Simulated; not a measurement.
Gas-phase electronic energies from the program, PBE0-D4/def2-TZVP geometries. CCSD(T)/CBS adds triple-zeta CCSD(T) − MP2 to the extrapolated MP2 energy (def2 sets, frozen cores). This one scheme is used for every species. DFT in def2-TZVPP. Each species was taken in one conformer, which may not be the lowest.

Reaction (substitution at a C–O bond): `COC=N` + `C#CO` → `C#COC=N` + CH₃OH

| level | ΔE (kJ/mol) |
| --- | --- |
| PBE | 30.6 |
| CAM-B3LYP | 33.7 |

Question: What does CCSD(T)/CBS give? (An estimate is asked.)

Answer: The calculation gave: +28.7 kJ/mol. The listed levels differ from it by 1.9, 5.0 kJ/mol.

Question: What do rigid-rotor, harmonic-oscillator terms from PBE0-D4/def2-TZVP frequencies (298.15 K, 1 bar) make of the CCSD(T)/CBS value? (An estimate is asked.)

Answer: the program gave: ΔZPE = -1.1 kJ/mol, ΔH = +27.8 kJ/mol, ΔS = 5 J/(mol·K), ΔG = +26.2 kJ/mol.

Largest T1 diagnostic among the species: 0.015.

At CCSD(T), def2-SVP lies +7.1 kJ/mol from the extrapolated value and def2-TZVPP +0.2 kJ/mol. Leaving LDA and LC-ωPBE aside and taking each functional with its dispersion term where it has one, the values, not all of them listed here, spread over 6.7 kJ/mol, from BLYP-D4 to r2SCAN0-D4. LDA lies +6.1 kJ/mol from PBE without D4.

CCSD(T)/CBS has its own doubt, a few kJ/mol and more with outer-core shells, so smaller differences from it don't rank the levels.

Wall times of runs on species here (5 to 9 atoms): BLYP-D4/def2-TZVPP single point (4 runs), 0.4 to 2.3 s each; PBE0-D4/def2-TZVPP single point (4 runs), 0.45 to 2.9 s each; PBE0-D4/def2-TZVP relaxation (4 runs), 3.5 to 26 s each; PBE0-D4/def2-TZVP vibrational analysis (4 runs), 10 s to 1.8 min each. They ran on 2 to 4 threads of Arm Neoverse V1 or Arm Neoverse V2 (where recorded). Some hosts were shared with other jobs. The program was a development build.
